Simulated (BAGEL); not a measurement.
**RI-MP2/def2-SVP (density fitting with qzvpp-jkfit) run of H3PO4 (SMILES O=P(O)(O)O)**

What is the energy change on altering one bond length of H3PO4 at RI-MP2/def2-SVP (density fitting with qzvpp-jkfit)? 

The calculation is run with BAGEL 1.2.2.

10 further runs of the same task are left out: 8 that didn't finish, 2 set aside as unsound or not needed.

### 1 Starting point

H3PO4: 8 atoms, total charge 0, spin state singlet. SMILES: `O=P(O)(O)O`. The coordinates come from a PBE0-D4/def2-TZVP relaxation. This is one conformer, not always the lowest.

Bond lengths: O1–P2 1.461 Å, P2–O3 1.584 Å, P2–O4 1.584 Å, P2–O5 1.584 Å, O3–H6 0.963 Å, O4–H7 0.963 Å, O5–H8 0.963 Å. Angles: O1–P2–O3 116.0°, O1–P2–O4 116.0°, O1–P2–O5 116.0°, O3–P2–O4 102.2°, O3–P2–O5 102.2°, O4–P2–O5 102.2°, P2–O3–H6 111.5°, P2–O4–H7 111.5°, P2–O5–H8 111.5°.

### 2 A single-point energy at RI-MP2/def2-SVP (density fitting with qzvpp-jkfit)

The input, job.json:

```json
{ "bagel": [

{
  "title": "molecule",
  "basis": "svp",
  "df_basis": "qzvpp-jkfit",
  "angstrom": true,
  "geometry": [
    { "atom": "O", "xyz": [   -1.271500,    0.446400,    0.873000 ] },
    { "atom": "P", "xyz": [   -0.114800,    0.040000,    0.079100 ] },
    { "atom": "O", "xyz": [    1.241300,   -0.151600,    0.874100 ] },
    { "atom": "O", "xyz": [    0.314200,    1.029700,   -1.080300 ] },
    { "atom": "O", "xyz": [   -0.249400,   -1.338000,   -0.689400 ] },
    { "atom": "H", "xyz": [    1.312600,    0.470000,    1.605800 ] },
    { "atom": "H", "xyz": [   -0.448700,    1.471000,   -1.468000 ] },
    { "atom": "H", "xyz": [   -0.783700,   -1.967500,   -0.194200 ] }
  ]
},
{
  "title": "hf"
},
{
  "title": "mp2",
  "ncore": 9
}

]}
```

The run is started by

```console
$ BAGEL_NUM_THREADS=1 BAGEL job.json > job.out
```

The program printed:

```text
* using 1 threads per process

  ===============================================================
  ===============================================================

  *** Geometry ***

  { "atom" : "O", "xyz" : [     -2.402787,      0.843574,      1.649731 ] },
  { "atom" : "P", "xyz" : [     -0.216941,      0.075589,      0.149477 ] },
  { "atom" : "O", "xyz" : [      2.345717,     -0.286482,      1.651810 ] },
  { "atom" : "O", "xyz" : [      0.593752,      1.945851,     -2.041471 ] },
  { "atom" : "O", "xyz" : [     -0.471298,     -2.528454,     -1.302777 ] },
  { "atom" : "H", "xyz" : [      2.480455,      0.888171,      3.034522 ] },
  { "atom" : "H", "xyz" : [     -0.847920,      2.779787,     -2.774118 ] },
  { "atom" : "H", "xyz" : [     -1.480978,     -3.718036,     -0.366985 ] },

  Number of auxiliary basis functions:      490

  Since a DF basis is specified, we compute 2- and 3-index integrals:
    o Being stored without compression. Storage requirement is 0.031 GB

  Number of basis functions:       89
  Number of electrons      :       50

    * METHOD: MOLECULE                             0.58

  *** RHF ***

  === Nuclear Repulsion ===
   282.0302305642

      * DIIS with orbital gradients will be used.

  === RHF iteration (svp) ===
      0       -641.30640902          0.02570423           0.15
      1       -641.55932289          0.01577861           0.16
      2       -641.69153588          0.00127927           0.15
      3       -641.69252936          0.00070731           0.16
      4       -641.69283561          0.00008785           0.16
      5       -641.69284329          0.00002346           0.16
      6       -641.69284386          0.00000707           0.15
      7       -641.69284391          0.00000214           0.13
      8       -641.69284392          0.00000102           0.12
      9       -641.69284392          0.00000028           0.11
     10       -641.69284392          0.00000013           0.13
     11       -641.69284392          0.00000005           0.09
     12       -641.69284392          0.00000001           0.11
     13       -641.69284392          0.00000000           0.10
    * SCF iteration converged.

    * Permanent dipole moment:
           (   -0.034958,     0.010416,     0.025560) a.u.

    * METHOD: HF                                   2.17

  *** RHF ***

  === Nuclear Repulsion ===
   282.0302305642

      * DIIS with orbital gradients will be used.

  === RHF iteration (svp) ===
      0       -641.69284392          0.00000000           0.10
    * SCF iteration converged.

    * Permanent dipole moment:
           (   -0.034958,     0.010416,     0.025560) a.u.

  === DF-MP2 calculation ===

    * freezing 9 orbitals
    * 3-index integral transformation done
    * assembly done

      MP2 correlation energy:   -0.8521487979      0.11

      MP2 total energy:       -642.5449927173

    * METHOD: MP2                                  0.34

  ===============================================================
```

Run time: 3.6 s. Hardware: 1 thread of Intel Xeon at 2.50GHz (Skylake/Cascade Lake), shared host; peak memory 0.12 GiB.

### 3 The distorted shape

The input, input.json:

```json
{ "bagel" : [

{
  "title" : "molecule",
  "basis" : "svp",
  "df_basis" : "qzvpp-jkfit",
  "angstrom" : true,
  "geometry" : [
    { "atom" : "O", "xyz" : [   -2.659579,    0.934094,    1.825707 ] },
    { "atom" : "P", "xyz" : [   -0.114800,    0.040000,    0.079100 ] },
    { "atom" : "O", "xyz" : [    1.241300,   -0.151600,    0.874100 ] },
    { "atom" : "O", "xyz" : [    0.314200,    1.029700,   -1.080300 ] },
    { "atom" : "O", "xyz" : [   -0.249400,   -1.338000,   -0.689400 ] },
    { "atom" : "H", "xyz" : [    1.312600,    0.470000,    1.605800 ] },
    { "atom" : "H", "xyz" : [   -0.448700,    1.471000,   -1.468000 ] },
    { "atom" : "H", "xyz" : [   -0.783700,   -1.967500,   -0.194200 ] }
  ]
},
{ "title" : "hf" },
{ "title" : "mp2", "ncore" : 9 }

]}
```

The run is started by

```console
$ BAGEL_NUM_THREADS=1 BAGEL input.json > input.out
```

The program printed:

```text
* using 1 threads per process

  ===============================================================
  ===============================================================

  *** Geometry ***

  { "atom" : "O", "xyz" : [     -5.025876,      1.765182,      3.450086 ] },
  { "atom" : "P", "xyz" : [     -0.216941,      0.075589,      0.149477 ] },
  { "atom" : "O", "xyz" : [      2.345717,     -0.286482,      1.651810 ] },
  { "atom" : "O", "xyz" : [      0.593752,      1.945851,     -2.041471 ] },
  { "atom" : "O", "xyz" : [     -0.471298,     -2.528454,     -1.302777 ] },
  { "atom" : "H", "xyz" : [      2.480455,      0.888171,      3.034522 ] },
  { "atom" : "H", "xyz" : [     -0.847920,      2.779787,     -2.774118 ] },
  { "atom" : "H", "xyz" : [     -1.480978,     -3.718036,     -0.366985 ] },

  Number of auxiliary basis functions:      490

  Since a DF basis is specified, we compute 2- and 3-index integrals:
    o Being stored without compression. Storage requirement is 0.031 GB

  Number of basis functions:       89
  Number of electrons      :       50

    * METHOD: MOLECULE                             0.58

  *** RHF ***

  === Nuclear Repulsion ===
   241.8476338052

      * DIIS with orbital gradients will be used.

  === RHF iteration (svp) ===
      0       -640.04230413          0.03052816           0.16
      1       -632.97112861          0.04445756           0.15
      2       -640.12713940          0.02576559           0.14
      3       -640.48401053          0.01932582           0.14
      4       -640.82120315          0.01779130           0.14
      5       -640.64742145          0.01599787           0.14
      6       -641.07036089          0.01718249           0.16
      7       -641.13588680          0.01541782           0.16
      8       -641.33682238          0.00773048           0.16
      9       -641.37925384          0.00538632           0.16
     10       -641.40951762          0.00192579           0.15
     11       -641.41366306          0.00036028           0.13
     12       -641.41383239          0.00012017           0.13
     13       -641.41385625          0.00003321           0.13
     14       -641.41385844          0.00000935           0.15
     15       -641.41385859          0.00000352           0.16
[... 76 lines of this table left out ...]
     92       -641.41385863          0.00000003           0.11
     93       -641.41385863          0.00000003           0.12
     94       -641.41385863          0.00000003           0.11
     95       -641.41385863          0.00000005           0.10
     96       -641.41385863          0.00000007           0.11
     97       -641.41385863          0.00000007           0.10
     98       -641.41385863          0.00000001           0.10
     99       -641.41385863          0.00000003           0.12
    * Max iteration reached in SCF.

    * Permanent dipole moment:
           (    0.873511,    -0.307818,    -0.598771) a.u.

    * METHOD: HF                                  14.53

  *** RHF ***

  === Nuclear Repulsion ===
   241.8476338052

      * DIIS with orbital gradients will be used.

  === RHF iteration (svp) ===
      0       -641.41385863          0.00000001           0.15
      1       -641.41385863          0.00000001           0.13
      2       -641.41385863          0.00000001           0.11
      3       -641.41385863          0.00000001           0.11
      4       -641.41385863          0.00000001           0.13
      5       -641.41385863          0.00000001           0.18
      6       -641.41385863          0.00000001           0.18
      7       -641.41385863          0.00000001           0.19
      8       -641.41385863          0.00000001           0.15
      9       -641.41385863          0.00000001           0.14
     10       -641.41385863          0.00000001           0.15
     11       -641.41385863          0.00000001           0.15
     12       -641.41385863          0.00000001           0.15
     13       -641.41385863          0.00000001           0.15
     14       -641.41385863          0.00000001           0.16
     15       -641.41385863          0.00000001           0.15
[... 24 lines of this table left out ...]
     40       -641.41385864          0.00000016           0.13
     41       -641.41385864          0.00000070           0.14
     42       -641.41385864          0.00000001           0.17
     43       -641.41385864          0.00000001           0.19
     44       -641.41385864          0.00000001           0.19
     45       -641.41385864          0.00000001           0.18
     46       -641.41385864          0.00000001           0.19
     47       -641.41385864          0.00000001           0.19
    * SCF iteration converged.

    * Permanent dipole moment:
           (    0.873521,    -0.307809,    -0.598762) a.u.

  === DF-MP2 calculation ===

    * freezing 9 orbitals
    * 3-index integral transformation done
    * assembly done

      MP2 correlation energy:   -0.7876954021      0.12

      MP2 total energy:       -642.2015540392

    * METHOD: MP2                                  7.35

  ===============================================================
```

Run time: 23 s. Hardware: 1 thread of Intel Xeon at 2.50GHz (Skylake/Cascade Lake), shared host; peak memory 0.12 GiB.

### 4 Results

Level: RI-MP2/def2-SVP (density fitting with qzvpp-jkfit), 9 core orbitals frozen.

```
                                                         quantity          value
                                        first shape: total energy  -642.54499 Eh
         first shape: correlation energy (9 core orbitals frozen)     -852.1 mEh
                                    distorted shape: total energy  -642.20155 Eh
     distorted shape: correlation energy (9 core orbitals frozen)     -787.7 mEh
energy change with the O1–P2 bond stretched from 1.461 to 3.213 Å       9.345 eV
```

In words: With the O1–P2 bond stretched from 1.461 to 3.213 Å the energy rises by 9.35 eV (902 kJ/mol). The first shape isn't relaxed at this level, so the change isn't measured from a minimum. A restricted reference can't describe the breaking bond well at this length.
